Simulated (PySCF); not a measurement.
PySCF input for propane cation (C₃H₈), SMILES C(C)C (connectivity only; charge and spin as stated), charge +1, multiplicity 2, M06-2X/def2-TZVPD. Geometry optimised at B3LYP-D3(BJ)/def2-SVP. The multiplicity is an assumed one; other spin states were not compared.

```python
import numpy as np
from pyscf import gto, scf, dft, lo
from pyscf.data import radii
from pyscf.prop.polarizability import uks as pol

mol = gto.M(
    atom='''
    C    -1.29692727   -0.01779986    0.23490162
    C     0.00000000   -0.00000000   -0.46226112
    C     1.29692727    0.01779986    0.23490162
    H    -2.14035039   -0.30531558   -0.40857002
    H    -1.26291671   -0.61329371    1.16813635
    H    -1.52971974    1.01382515    0.61274899
    H    -0.02234616    0.70095128   -1.39494166
    H     0.02234616   -0.70095128   -1.39494165
    H     2.14035039    0.30531557   -0.40857003
    H     1.26291671    0.61329372    1.16813634
    H     1.52971974   -1.01382516    0.61274900
    ''',
    basis='def2-TZVPD',
    charge=1,
    spin=1,
    max_memory=1600,
    verbose=4,
)
mf = dft.UKS(mol, xc='m06-2x').density_fit(auxbasis='def2-universal-jkfit')
mf.grids.level = 4
mf.conv_tol = 1e-10
mf.max_cycle = 100
mf.kernel()
fine, coarse = mf.grids, dft.Grids(mol).set(level=1).build(with_non0tab=True)
for _ in range(3):  # follow internal instabilities
    mf.grids = coarse
    mo, _, stable, _ = mf.stability(return_status=True, nroots=4)
    mf.grids = fine
    if stable:
        break
    mf.kernel(mf.make_rdm1(mo, mf.mo_occ))
mf.analyze()

# [left out here: the lines that compute and print the populations, bond orders and multipoles]
```

It prints:

```
PySCF version 2.14.0

[INPUT] verbose = 4
[INPUT] num. atoms = 11
[INPUT] num. electrons = 25
[INPUT] charge = 1
[INPUT] spin (= nelec alpha-beta = 2S) = 1
[INPUT] symmetry False subgroup None
[INPUT] Mole.unit = angstrom
[INPUT] Symbol           X                Y                Z      unit          X                Y                Z       unit  Magmom
[INPUT]  1 C     -1.296927270000  -0.017799860000   0.234901620000 AA   -2.450837343780  -0.033636860456   0.443899728017 Bohr   0.0
[INPUT]  2 C      0.000000000000   0.000000000000  -0.462261120000 AA    0.000000000000   0.000000000000  -0.873546914835 Bohr   0.0
[INPUT]  3 C      1.296927270000   0.017799860000   0.234901620000 AA    2.450837343780   0.033636860456   0.443899728017 Bohr   0.0
[INPUT]  4 H     -2.140350390000  -0.305315580000  -0.408570020000 AA   -4.044676047706  -0.576962827763  -0.772085440508 Bohr   0.0
[INPUT]  5 H     -1.262916710000  -0.613293710000   1.168136350000 AA   -2.386566700037  -1.158957145818   2.207457777649 Bohr   0.0
[INPUT]  6 H     -1.529719740000   1.013825150000   0.612748990000 AA   -2.890751355941   1.915851871696   1.157927774204 Bohr   0.0
[INPUT]  7 H     -0.022346160000   0.700951280000  -1.394941660000 AA   -0.042228122336   1.324605945863  -2.636057697146 Bohr   0.0
[INPUT]  8 H      0.022346160000  -0.700951280000  -1.394941650000 AA    0.042228122336  -1.324605945863  -2.636057678249 Bohr   0.0
[INPUT]  9 H      2.140350390000   0.305315570000  -0.408570030000 AA    4.044676047706   0.576962808865  -0.772085459405 Bohr   0.0
[INPUT] 10 H      1.262916710000   0.613293720000   1.168136340000 AA    2.386566700037   1.158957164716   2.207457758752 Bohr   0.0
[INPUT] 11 H      1.529719740000  -1.013825160000   0.612749000000 AA    2.890751355941  -1.915851890593   1.157927793101 Bohr   0.0

nuclear repulsion = 82.5129921181886
number of shells = 79
number of NR pGTOs = 244
number of NR cGTOs = 183
basis = def2-TZVPD
ecp = {}


[settings echo left out]
init E= -119.226396638699
  alpha nocc = 13  HOMO = -0.287477038420256  LUMO = -0.000501224028198521
  beta  nocc = 12  HOMO = -0.402657357738316  LUMO = -0.287477038420249

WARN: HOMO -0.287477038420256 >= LUMO -0.287477038420249

cycle= 1 E= -118.675760460496  delta_E= 0.551  |g|= 0.205  |ddm|= 1.83
  alpha nocc = 13  HOMO = -0.629075521988188  LUMO = -0.18405590262277
  beta  nocc = 12  HOMO = -0.648588620091787  LUMO = -0.462433771327522
  HOMO = -0.629075521988  LUMO = -0.462433771328  gap/eV = 4.53455
cycle= 2 E= -118.691362961845  delta_E= -0.0156  |g|= 0.157  |ddm|= 0.704
  alpha nocc = 13  HOMO = -0.607905510687946  LUMO = -0.161092463053102
  beta  nocc = 12  HOMO = -0.649397199784393  LUMO = -0.425358562539973
  HOMO = -0.607905510688  LUMO = -0.42535856254  gap/eV = 4.96736
cycle= 3 E= -118.703418971665  delta_E= -0.0121  |g|= 0.0353  |ddm|= 0.265
  alpha nocc = 13  HOMO = -0.606144861921109  LUMO = -0.158313034845854
  beta  nocc = 12  HOMO = -0.644010182968538  LUMO = -0.419547402811094
  HOMO = -0.606144861921  LUMO = -0.419547402811  gap/eV = 5.07758
cycle= 4 E= -118.704035520135  delta_E= -0.000617  |g|= 0.00554  |ddm|= 0.0975
  alpha nocc = 13  HOMO = -0.607172341329253  LUMO = -0.159119772650712
  beta  nocc = 12  HOMO = -0.643581221420092  LUMO = -0.419504741088762
  HOMO = -0.607172341329  LUMO = -0.419504741089  gap/eV = 5.10670
cycle= 5 E= -118.70406373017  delta_E= -2.82e-05  |g|= 0.00226  |ddm|= 0.0226
  alpha nocc = 13  HOMO = -0.607788414765132  LUMO = -0.159311436570722
  beta  nocc = 12  HOMO = -0.644228287332843  LUMO = -0.419615318338504
  HOMO = -0.607788414765  LUMO = -0.419615318339  gap/eV = 5.12045
cycle= 6 E= -118.70406970401  delta_E= -5.97e-06  |g|= 0.00104  |ddm|= 0.00855
  alpha nocc = 13  HOMO = -0.607761870783154  LUMO = -0.159375703073295
  beta  nocc = 12  HOMO = -0.644159806579828  LUMO = -0.419379115676556
  HOMO = -0.607761870783  LUMO = -0.419379115677  gap/eV = 5.12616
cycle= 7 E= -118.70407110561  delta_E= -1.4e-06  |g|= 0.000412  |ddm|= 0.00289
  alpha nocc = 13  HOMO = -0.607862971454537  LUMO = -0.159450137402878
  beta  nocc = 12  HOMO = -0.644285862133307  LUMO = -0.419413619902915
  HOMO = -0.607862971455  LUMO = -0.419413619903  gap/eV = 5.12797
cycle= 8 E= -118.704071345002  delta_E= -2.39e-07  |g|= 0.000131  |ddm|= 0.00184
  alpha nocc = 13  HOMO = -0.607859774810848  LUMO = -0.159458774501342
  beta  nocc = 12  HOMO = -0.644291644174622  LUMO = -0.41939659764963
  HOMO = -0.607859774811  LUMO = -0.41939659765  gap/eV = 5.12834
cycle= 9 E= -118.704071371316  delta_E= -2.63e-08  |g|= 3.64e-05  |ddm|= 0.000902
  alpha nocc = 13  HOMO = -0.607864382415372  LUMO = -0.159464016956417
  beta  nocc = 12  HOMO = -0.644300303950147  LUMO = -0.419399710096418
  HOMO = -0.607864382415  LUMO = -0.419399710096  gap/eV = 5.12838
cycle= 10 E= -118.704071373943  delta_E= -2.63e-09  |g|= 7.66e-06  |ddm|= 0.000262
  alpha nocc = 13  HOMO = -0.607864839368769  LUMO = -0.159463998693102
[...]
pop of  1 C 5dyz      0.00007 | 0.00000
pop of  1 C 5dz^2     0.00021 | 0.00013
pop of  1 C 5dxz      0.00013 | 0.00011
pop of  1 C 5dx2-y2    0.00016 | 0.00013
pop of  1 C 4f-3      0.00005 | 0.00002
pop of  1 C 4f-2      0.00000 | 0.00000
pop of  1 C 4f-1      0.00007 | 0.00004
pop of  1 C 4f+0      0.00011 | 0.00014
pop of  1 C 4f+1      0.00001 | 0.00001
pop of  1 C 4f+2      0.00059 | 0.00053
pop of  1 C 4f+3      0.00011 | 0.00012
pop of  2 C 1s        0.99997 | 0.99997
pop of  2 C 2s        0.51284 | 0.51602
pop of  2 C 3s        0.00109 | 0.00099
pop of  2 C 4s        0.00064 | 0.00059
pop of  2 C 5s        0.00013 | 0.00010
pop of  2 C 6s        0.00012 | 0.00010
pop of  2 C 2px       0.51747 | 0.52354
pop of  2 C 2py       0.57467 | 0.52317
pop of  2 C 2pz       0.56301 | 0.56892
pop of  2 C 3px       0.00141 | 0.00135
pop of  2 C 3py       0.00093 | 0.00048
pop of  2 C 3pz       0.00121 | 0.00104
pop of  2 C 4px       0.00025 | 0.00024
pop of  2 C 4py       0.00016 | 0.00013
pop of  2 C 4pz       0.00018 | 0.00017
pop of  2 C 3dxy      0.00008 | 0.00014
pop of  2 C 3dyz      0.00062 | 0.00025
pop of  2 C 3dz^2     0.00034 | 0.00033
pop of  2 C 3dxz      0.00079 | 0.00079
pop of  2 C 3dx2-y2    0.00086 | 0.00077
pop of  2 C 4dxy      0.00023 | 0.00009
pop of  2 C 4dyz      0.00016 | 0.00018
pop of  2 C 4dz^2     0.00024 | 0.00019
pop of  2 C 4dxz      0.00024 | 0.00023
pop of  2 C 4dx2-y2    0.00021 | 0.00018
pop of  2 C 5dxy      0.00010 | 0.00004
pop of  2 C 5dyz      0.00008 | 0.00006
pop of  2 C 5dz^2     0.00007 | 0.00005
pop of  2 C 5dxz      0.00019 | 0.00017
pop of  2 C 5dx2-y2    0.00013 | 0.00011
pop of  2 C 4f-3      0.00010 | 0.00007
pop of  2 C 4f-2      0.00010 | 0.00009
pop of  2 C 4f-1      0.00022 | 0.00019
pop of  2 C 4f+0      0.00004 | 0.00004
pop of  2 C 4f+1      0.00002 | 0.00002
pop of  2 C 4f+2      0.00051 | 0.00048
pop of  2 C 4f+3      0.00006 | 0.00006
pop of  3 H 1s        0.41255 | 0.40765
pop of  3 H 2s        0.00222 | 0.00210
pop of  3 H 3s        0.00145 | 0.00142
pop of  3 H 2px       0.00065 | 0.00064
pop of  3 H 2py       0.00014 | 0.00010
pop of  3 H 2pz       0.00022 | 0.00019
pop of  3 H 3px       0.00023 | 0.00021
pop of  3 H 3py       0.00033 | 0.00022
pop of  3 H 3pz       0.00033 | 0.00030
pop of  4 H 1s        0.42003 | 0.38773
pop of  4 H 2s        0.00213 | 0.00193
pop of  4 H 3s        0.00143 | 0.00135
pop of  4 H 2px       0.00020 | 0.00020
pop of  4 H 2py       0.00025 | 0.00021
pop of  4 H 2pz       0.00056 | 0.00044
pop of  4 H 3px       0.00047 | 0.00044
pop of  4 H 3py       0.00027 | 0.00020
pop of  4 H 3pz       0.00017 | 0.00014
pop of  5 H 1s        0.43121 | 0.35321
pop of  5 H 2s        0.00222 | 0.00178
pop of  5 H 3s        0.00140 | 0.00119
pop of  5 H 2px       0.00025 | 0.00025
pop of  5 H 2py       0.00055 | 0.00033
pop of  5 H 2pz       0.00021 | 0.00019
pop of  5 H 3px       0.00041 | 0.00037
pop of  5 H 3py       0.00012 | 0.00010
pop of  5 H 3pz       0.00037 | 0.00033
pop of  6 H 1s        0.44701 | 0.26403
pop of  6 H 2s        0.00272 | 0.00204
pop of  6 H 3s        0.00144 | 0.00106
pop of  6 H 2px       0.00011 | 0.00014
pop of  6 H 2py       0.00049 | 0.00056
pop of  6 H 2pz       0.00070 | 0.00017
pop of  6 H 3px       0.00037 | 0.00033
pop of  6 H 3py       0.00034 | 0.00019
pop of  6 H 3pz       0.00037 | 0.00022
pop of  7 H 1s        0.44701 | 0.26403
pop of  7 H 2s        0.00272 | 0.00204
pop of  7 H 3s        0.00144 | 0.00106
pop of  7 H 2px       0.00011 | 0.00014
pop of  7 H 2py       0.00049 | 0.00056
pop of  7 H 2pz       0.00070 | 0.00017
pop of  7 H 3px       0.00037 | 0.00033
pop of  7 H 3py       0.00034 | 0.00019
pop of  7 H 3pz       0.00037 | 0.00022
pop of  8 H 1s        0.41255 | 0.40765
pop of  8 H 2s        0.00222 | 0.00210
pop of  8 H 3s        0.00145 | 0.00142
pop of  8 H 2px       0.00065 | 0.00064
pop of  8 H 2py       0.00014 | 0.00010
pop of  8 H 2pz       0.00022 | 0.00019
pop of  8 H 3px       0.00023 | 0.00021
pop of  8 H 3py       0.00033 | 0.00022
pop of  8 H 3pz       0.00033 | 0.00030
pop of  9 H 1s        0.42003 | 0.38773
pop of  9 H 2s        0.00213 | 0.00193
pop of  9 H 3s        0.00143 | 0.00135
pop of  9 H 2px       0.00020 | 0.00020
pop of  9 H 2py       0.00025 | 0.00021
pop of  9 H 2pz       0.00056 | 0.00044
pop of  9 H 3px       0.00047 | 0.00044
pop of  9 H 3py       0.00027 | 0.00020
pop of  9 H 3pz       0.00017 | 0.00014
pop of  10 H 1s        0.43121 | 0.35321
pop of  10 H 2s        0.00222 | 0.00178
pop of  10 H 3s        0.00140 | 0.00119
pop of  10 H 2px       0.00025 | 0.00025
pop of  10 H 2py       0.00055 | 0.00033
pop of  10 H 2pz       0.00021 | 0.00019
pop of  10 H 3px       0.00041 | 0.00037
pop of  10 H 3py       0.00012 | 0.00010
pop of  10 H 3pz       0.00037 | 0.00033
In total            13.00000 | 12.00000
 [note: PySCF takes these on meta-Lowdin orbitals]
 ** Mulliken atomic charges   ( Nelec_alpha | Nelec_beta ) **
charge of  0C =     -0.32081  (     3.17949      3.14133 )
charge of  1C =     -0.02661  (     3.17317      2.85344 )
charge of  2C =     -0.32081  (     3.17949      3.14133 )
charge of  3H =      0.16907  (     0.41811      0.41282 )
charge of  4H =      0.18185  (     0.42551      0.39264 )
charge of  5H =      0.20548  (     0.43675      0.35776 )
charge of  6H =      0.27771  (     0.45355      0.26874 )
charge of  7H =      0.27771  (     0.45355      0.26874 )
charge of  8H =      0.16907  (     0.41811      0.41282 )
charge of  9H =      0.18185  (     0.42551      0.39264 )
charge of  10H =      0.20548  (     0.43675      0.35776 )

WARN: System has nonzero charge 1; the dipole moment is origin-dependent.
Location of origin: [0. 0. 0.]

Dipole moment(X, Y, Z, Debye):  0.00000, -0.00000, -1.40049
Mulliken charges [-1.0853  0.1332 -1.0853  0.3673  0.3611  0.3766  0.4138  0.4138  0.3673
  0.3611  0.3766] spin [-0.0394  0.37   -0.0394 -0.0044  0.0439  0.1077  0.2073  0.2073 -0.0044
  0.0439  0.1077]
lowdin charges [-0.0372 -0.2104 -0.0372  0.1135  0.1309  0.1554  0.2427  0.2427  0.1135
  0.1309  0.1554] spin [0.1009 0.3538 0.1009 0.0044 0.0237 0.0575 0.1366 0.1366 0.0044 0.0237
 0.0575]
meta_lowdin charges [-0.3208 -0.0266 -0.3208  0.1691  0.1819  0.2055  0.2777  0.2777  0.1691
  0.1819  0.2055] spin [0.0382 0.3197 0.0382 0.0053 0.0329 0.079  0.1848 0.1848 0.0053 0.0329
 0.079 ]
bond order C1-C2: Mayer 0.854, Wiberg (Lowdin) 1.477
bond order C1-C3: Mayer 0.066, Wiberg (Lowdin) 0.269
bond order C2-C3: Mayer 0.854, Wiberg (Lowdin) 1.477
bond order C1-H4: Mayer 0.900, Wiberg (Lowdin) 0.840
bond order C2-H4: Mayer -0.032, Wiberg (Lowdin) 0.175
bond order C1-H5: Mayer 0.885, Wiberg (Lowdin) 0.812
bond order C2-H5: Mayer -0.024, Wiberg (Lowdin) 0.178
bond order C1-H6: Mayer 0.875, Wiberg (Lowdin) 0.770
bond order C2-H6: Mayer -0.032, Wiberg (Lowdin) 0.191
bond order H5-H6: Mayer 0.030, Wiberg (Lowdin) 0.101
bond order C1-H7: Mayer 0.017, Wiberg (Lowdin) 0.140
bond order C2-H7: Mayer 0.689, Wiberg (Lowdin) 0.640
bond order C3-H7: Mayer 0.011, Wiberg (Lowdin) 0.138
bond order C1-H8: Mayer 0.011, Wiberg (Lowdin) 0.138
bond order C2-H8: Mayer 0.689, Wiberg (Lowdin) 0.640
bond order C3-H8: Mayer 0.017, Wiberg (Lowdin) 0.140
bond order H7-H8: Mayer 0.071, Wiberg (Lowdin) 0.144
bond order C2-H9: Mayer -0.032, Wiberg (Lowdin) 0.175
bond order C3-H9: Mayer 0.900, Wiberg (Lowdin) 0.840
bond order C2-H10: Mayer -0.024, Wiberg (Lowdin) 0.178
bond order C3-H10: Mayer 0.885, Wiberg (Lowdin) 0.812
bond order C2-H11: Mayer -0.032, Wiberg (Lowdin) 0.191
bond order C3-H11: Mayer 0.875, Wiberg (Lowdin) 0.770
bond order H10-H11: Mayer 0.030, Wiberg (Lowdin) 0.101
dipole / D [ 0.     -0.     -1.4005] traceless quadrupole (Buckingham) / D A [[ 3.3632 -0.9057 -0.    ]
 [-0.9057 -4.5227 -0.    ]
 [-0.     -0.      1.1595]]
ESP charges [-0.5704  0.2292 -0.5704  0.2196  0.2509  0.2564  0.2289  0.2289  0.2196
  0.2509  0.2564]
Isotropic polarizability 42.9260973025
Polarizability anisotropy 22.8536832107
```

Self-consistency was reached. The polarizabilities are in bohr³. The printed anisotropy uses only the diagonal of the tensor; it leaves out the xy element (−2.72 bohr³ in this frame) and so lies slightly below the rotationally invariant value.

Cost: around 11 core-minutes (rough).
